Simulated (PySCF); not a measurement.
Lewis adducts of Zr(OH)4. All species are isolated molecules in the gas phase. One relaxed conformer stands for each flexible species; it need not be the lowest. Strings in code marks are SMILES.

The HOMO from two functionals at the same geometries (PBE-D3(BJ)/def2-SVP), both in PySCF: PBE-D3(BJ)/def2-TZVP and TPSSh-D3(BJ)/def2-TZVP. 

| species | PBE-D3(BJ)/def2-TZVP (eV) | TPSSh-D3(BJ)/def2-TZVP (eV) |
|---|---|---|
| free base CH3OH (`CO`) | -6.19 | -7.00 |
| adduct with O(CH3)2 ([Zr(OH)4(O(CH3)2)]) | -6.38 | -7.10 |
| adduct with pyridine ([Zr(OH)4(pyridine)]) | -6.20 | -6.91 |

Over these rows, drawn at random from the members with no instability flagged (it was tested for open shells, ions and some series alone), PBE minus TPSSh-D3(BJ): mean +0.75 eV, from +0.72 eV to +0.81 eV.
